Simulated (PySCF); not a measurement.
# C2H6B (SMILES [BH]CC) at UBP86/6-31G(d) (spherical functions, max memory mb 1860)

Wanted: a geometry optimisation of C2H6B. The job is set up through a Python script.

Program for the calculation: PySCF 2.14.0.

## 1. The molecule

The species is C2H6B (9 atoms), meant as a doublet with charge 0. As SMILES, `[BH]CC`. The coordinates come from a PBE0-D4/def2-TZVP relaxation. This is one conformer, not always the lowest. The run starts from this shape.

Bond lengths: B1–C2 1.537 Å, C2–C3 1.524 Å, B1–H4 1.197 Å, C2–H5 1.103 Å, C2–H6 1.103 Å, C3–H7 1.093 Å, C3–H8 1.092 Å, C3–H9 1.092 Å. Some angles: B1–C2–C3 119.1°, B1–C2–H5 105.7°, B1–C2–H6 105.7°, C3–C2–H5 110.9°, C3–C2–H6 110.9°, C2–B1–H4 127.6°, C2–C3–H7 111.8°, C2–C3–H8 110.9°, C2–C3–H9 110.9°, H5–C2–H6 103.0°.

## 2. A geometry optimisation at UBP86/6-31G(d) (spherical functions, max memory mb 1860)

Contents of calc.py:

```python
from pyscf import gto, dft
from pyscf.geomopt.geometric_solver import kernel as optimise

molecule = gto.Mole()
molecule.atom = '''
B     -1.415300     0.517300    -0.623600
C      0.077500     0.346900    -0.300600
C      0.504700    -0.731500     0.688600
H     -1.915600     1.307200    -1.370300
H      0.580700     0.211000    -1.273200
H      0.428600     1.341200     0.024500
H      1.588300    -0.746200     0.828800
H      0.197300    -1.721000     0.344100
H      0.042200    -0.571000     1.664600
'''
molecule.spin = 1
molecule.basis = '6-31g*'
molecule.verbose = 3
molecule.charge = 0
molecule.max_memory = 1860
molecule.build()

ks = dft.UKS(molecule, xc='bp86')
ks.conv_tol = 1e-10
ks.grids.level = 3
converged, mol_eq = optimise(ks, maxsteps=60, convergence_set='GAU_TIGHT')
print('converged:', converged)
print(mol_eq.tostring())

ks.reset(mol_eq)
molecule = mol_eq
ks.kernel()
if not ks.converged:
    ks = ks.newton().run(ks.mo_coeff, ks.mo_occ)
energy = ks.e_tot
print('E = %.10f Eh' % energy)
```

Run with:

```sh
$ OMP_NUM_THREADS=1 python calc.py
```

Log:

```text
convergence_set           GAU_TIGHT
maxiter                   60
----------------------------------------------------------
Custom engine selected.
Bonds will be generated from interatomic distances less than 1.20 times sum of covalent radii
27 internal coordinates being used (instead of 27 Cartesians)
Internal coordinate system (atoms numbered from 1):
Distance 1-2
Distance 1-4
Distance 2-3
Distance 2-5
Distance 2-6
Distance 3-7
Distance 3-8
Distance 3-9
Angle 2-1-4
Angle 1-2-3
Angle 1-2-5
Angle 1-2-6
Angle 3-2-5
Angle 3-2-6
Angle 5-2-6
Angle 2-3-7
Angle 2-3-8
Angle 2-3-9
Angle 7-3-8
Angle 7-3-9
Angle 8-3-9
Dihedral 4-1-2-3
Dihedral 4-1-2-5
Dihedral 4-1-2-6
Dihedral 1-2-3-7
Dihedral 1-2-3-8
Dihedral 1-2-3-9
Dihedral 5-2-3-7
Dihedral 5-2-3-8
Dihedral 5-2-3-9
Dihedral 6-2-3-7
Dihedral 6-2-3-8
Dihedral 6-2-3-9
Translation-X 1-9
Translation-Y 1-9
Translation-Z 1-9
Rotation-A 1-9
Rotation-B 1-9
Rotation-C 1-9
> ===== Optimization Info: ====
> Job type: Energy minimization
> Maximum number of optimization cycles: 60
> Initial / maximum trust radius (Angstrom): 0.100 / 0.300
> Convergence Criteria:
> Will converge when all 5 criteria are reached:
>  |Delta-E| < 1.00e-06
>  RMS-Grad  < 1.00e-05
>  Max-Grad  < 1.50e-05
>  RMS-Disp  < 4.00e-05
>  Max-Disp  < 6.00e-05
> === End Optimization Info ===

[... 9 lines left out ...]
WARN: Mole.unit (angstrom) is changed to Bohr
[... 13 lines left out ...]
Step    0 : Gradient = 6.752e-03/8.275e-03 (rms/max) Energy = -104.5610660838
[... 52 lines left out ...]
converged SCF energy = -104.561923140722  <S^2> = 0.75138722  2S+1 = 2.0013867
[... 62 lines left out ...]
converged SCF energy = -104.561923266032  <S^2> = 0.75138698  2S+1 = 2.0013865
[... 52 lines left out ...]
Not rejecting step - energy change meets convergence criteria
[... 52 lines left out ...]
converged SCF energy = -104.561923346995  <S^2> = 0.75138728  2S+1 = 2.0013868
[... 63 lines left out ...]
converged SCF energy = -104.561923408694  <S^2> = 0.75138715  2S+1 = 2.0013867
[... 42 lines left out ...]
converged SCF energy = -104.561923412979  <S^2> = 0.75138703  2S+1 = 2.0013866
[... 12 lines left out ...]
Geometry optimization cycle 18
Cartesian coordinates (Angstrom)
 Atom        New coordinates             dX        dY        dZ
   B  -1.428640   0.509639  -0.622632    0.000006  0.000018 -0.000010
   C   0.083206   0.347028  -0.306171    0.000010  0.000018 -0.000011
   C   0.524600  -0.741545   0.694476   -0.000007 -0.000006  0.000009
[... 5 lines of this table left out ...]
   H   0.060420  -0.580014   1.683154   -0.000019  0.000001 -0.000001
converged SCF energy = -104.561923402684  <S^2> = 0.75138703  2S+1 = 2.0013865
--------------- UKS_Scanner gradients ---------------
         x                y                z
0 B     0.0000005505     0.0000016337    -0.0000018725
1 C    -0.0000007399     0.0000006219     0.0000002996
2 C    -0.0000023213    -0.0000014685     0.0000006440
[... 5 lines of this table left out ...]
8 H    -0.0000006853     0.0000004805     0.0000000934
----------------------------------------------
cycle 18: E = -104.561923403  dE = 1.02953e-08  norm(grad) = 4.84805e-06
Step   17 : Displace = 1.689e-05/2.556e-05 (rms/max) Trust = 1.293e-04 (+) Grad = 6.109e-07/8.967e-07 (rms/max) E (change) = -104.5619234027 (+1.030e-08) Quality = -15.525
Hessian Eigenvalues: 1.62652e-03 2.15946e-02 2.30485e-02 ... 3.45714e-01 3.45937e-01 3.49726e-01
Converged! =D

converged: True
B          -1.42864047        0.50963873       -0.62263208
C           0.08320593        0.34702842       -0.30617095
C           0.52460016       -0.74154512        0.69447607
[... 5 lines of this table left out ...]
H           0.06041966       -0.58001365        1.68315401

converged SCF energy = -104.561923402682  <S^2> = 0.75138702  2S+1 = 2.0013865
E = -104.5619234027 Eh
```

Run time: 1.9 min. Hardware: 1 thread of Arm Neoverse V1, shared host; peak memory 0.58 GiB.

The path in brief:

| step | energy from the first frame kept (eV) | largest force (eV/Å) |
| --- | --- | --- |
| 0 | 0.0000 | 0.4255 |
| 1 | -0.0229 | 0.0753 |
| 2 | -0.0233 | 0.0384 |
| 3 | -0.0233 | 0.0097 |
| 4 | -0.0233 | 0.0021 |
| 5 | -0.0233 | 0.0004 |
| 6 | -0.0233 | 0.0010 |
| 7 | -0.0233 | 0.0012 |
| 8 | -0.0233 | 0.0011 |
| 9 | -0.0233 | 0.0007 |
| 10 | -0.0233 | 0.0014 |
| 11 | -0.0233 | 0.0035 |
| 12 | -0.0233 | 0.0026 |
| 13 | -0.0233 | 0.0015 |
| 14 | -0.0233 | 0.0012 |
| 15 | -0.0233 | 0.0013 |
| 16 | -0.0233 | 0.0010 |
| 17 | -0.0233 | 0.0001 |

After the run. Bond lengths: B1–C2 1.553 Å, C2–C3 1.543 Å, B1–H4 1.210 Å, C2–H5 1.116 Å, C2–H6 1.116 Å, C3–H7 1.105 Å, C3–H8 1.104 Å, C3–H9 1.104 Å. Some angles: B1–C2–C3 119.0°, B1–C2–H5 106.2°, B1–C2–H6 106.2°, C3–C2–H5 110.6°, C3–C2–H6 110.6°, C2–B1–H4 126.7°, C2–C3–H7 111.9°, C2–C3–H8 110.9°, C2–C3–H9 110.9°, H5–C2–H6 103.0°.

## 3. What came out

At UBP86/6-31G* (spherical functions, max memory mb 1860):

| quantity | value |
| --- | --- |
| total energy at the end | -104.56192 Eh |
| dipole moment | 1.07 D |
| HOMO energy (highest over α and β) | -3.99 eV |
| LUMO energy (lowest over α and β) | -2.27 eV |
| ⟨S²⟩ | 0.751 |

In words: At the final geometry: Bond lengths: B1–C2 1.553 Å, C2–C3 1.543 Å, B1–H4 1.210 Å, C2–H5 1.116 Å, C2–H6 1.116 Å, C3–H7 1.105 Å, C3–H8 1.104 Å, C3–H9 1.104 Å. Some angles: B1–C2–C3 119.0°, B1–C2–H5 106.2°, B1–C2–H6 106.2°, C3–C2–H5 110.6°, C3–C2–H6 110.6°, C2–B1–H4 126.7°, C2–C3–H7 111.9°, C2–C3–H8 110.9°, C2–C3–H9 110.9°, H5–C2–H6 103.0°. The optimisation took 17 steps and changed the energy by -0.023 eV. Mulliken charges run from -0.47 on C3 to +0.17 on H5; they depend strongly on the basis.
